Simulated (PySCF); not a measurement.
Gas-phase reaction: CH3COOH + 2 C2H2 (acetylene) → C5H8 (cyclic) + CO2

Computed with PySCF and rigid-rotor harmonic-oscillator thermochemistry at 1 bar. The comparison is the NASA 1993 polynomial table, which mixes measured and estimated data. † marks an energy on the PBE0/def2-TZVP geometry and frequencies; other levels use their own. All species are closed-shell singlets. The harmonic model lacks anharmonicity and excited electronic states, which grow with temperature; levels with a mode under 35 cm⁻¹ are left out. Internal rotation in CH3COOH is treated as a harmonic vibration of one conformer, which makes the entropy rough. The table's entry may be an old estimate for C5H8 (cyclic) (not checked at source).

ΔH° and ΔS° at 298 K: table -384 kJ, -180 J/K; M06-2X/def2-TZVP† -387 kJ, -185 J/K; PBE/def2-SVP -462 kJ, -185 J/K; LDA/def2-TZVP† -484 kJ, -185 J/K.

### Question
With the heat capacities included, give log10 K at 600, 800, 1400, 1800, 2000 K for each.

### Answer
```
T (K)  table  M06-2X/def2-TZVP†  PBE/def2-SVP  LDA/def2-TZVP†
-----  -----  -----------------  ------------  --------------
600     23.7               23.7          30.3            32.1
800     15.2               15.1          20.0            21.4
1400     4.2                4.0           6.9             7.6
1800     0.9                0.7           3.0             3.5
2000    -0.2               -0.4           1.7             2.1
```
Ten kJ in ΔG° is worth 0.87 decades in K at 600 K and 0.26 at 2000 K. Holding ΔH° and ΔS° at their 298 K values would give 0.6 (table), 0.4 (M06-2X/def2-TZVP†), 2.4 (PBE/def2-SVP) at 2000 K.
